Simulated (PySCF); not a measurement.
Constitutional and geometric isomers with formula C4H8. Gas-phase values, no solvent. One relaxed conformer stands for each flexible species; it need not be the lowest. Strings in code marks are SMILES.

Method: CAM-B3LYP-D3(BJ)/def2-TZVP run with PySCF. Delta-SCF ions had no search for a lower state. Excitations are Tamm–Dancoff values on a coarser integration grid. The basis has no diffuse functions, so Rydberg states are missing or too high.

```json
[
 {"species": "`C1(C)CC1`", "S1–T1 gap (TDA) (eV)": "?", "brightest of the four lowest singlets (TDA) (eV)": "–", "vertical ionisation energy (Delta-SCF) (eV)": "10.22", "HOMO–LUMO gap (eV)": "11.64", "S1 oscillator strength": "0.013"},
 {"species": "`C=CCC` (C–C–C–C torsion 120°)", "S1–T1 gap (TDA) (eV)": "3.39", "brightest of the four lowest singlets (TDA) (eV)": "7.88", "vertical ionisation energy (Delta-SCF) (eV)": "?", "HOMO–LUMO gap (eV)": "?", "S1 oscillator strength": "0.325"},
 {"species": "`C=C(C)C`", "S1–T1 gap (TDA) (eV)": "?", "brightest of the four lowest singlets (TDA) (eV)": "7.78", "vertical ionisation energy (Delta-SCF) (eV)": "?", "HOMO–LUMO gap (eV)": "10.11", "S1 oscillator strength": "0.001"},
 {"species": "`C/C=C/C`", "S1–T1 gap (TDA) (eV)": "3.15", "brightest of the four lowest singlets (TDA) (eV)": "?", "vertical ionisation energy (Delta-SCF) (eV)": "9.18", "HOMO–LUMO gap (eV)": "10.18", "S1 oscillator strength": "0.000"},
 {"species": "`C/C=C\\C`", "S1–T1 gap (TDA) (eV)": "2.80", "brightest of the four lowest singlets (TDA) (eV)": "?", "vertical ionisation energy (Delta-SCF) (eV)": "9.18", "HOMO–LUMO gap (eV)": "10.25", "S1 oscillator strength": "0.000"},
 {"species": "`C1CCC1`", "S1–T1 gap (TDA) (eV)": "0.28", "brightest of the four lowest singlets (TDA) (eV)": "–", "vertical ionisation energy (Delta-SCF) (eV)": "10.92", "HOMO–LUMO gap (eV)": "12.14", "S1 oscillator strength": "0.037"}
]
```

### Question
Some entries are withheld; supply them.

### Answer

- `C1(C)CC1`, S1–T1 gap (TDA) (eV): 0.26
- `C=CCC` (C–C–C–C torsion 120°), vertical ionisation energy (Delta-SCF) (eV): 9.72
- `C=CCC` (C–C–C–C torsion 120°), HOMO–LUMO gap (eV): 10.27
- `C=C(C)C`, S1–T1 gap (TDA) (eV): 2.93
- `C=C(C)C`, vertical ionisation energy (Delta-SCF) (eV): 9.32
- `C/C=C/C`, brightest of the four lowest singlets (TDA) (eV): 7.81
- `C/C=C\C`, brightest of the four lowest singlets (TDA) (eV): 7.95
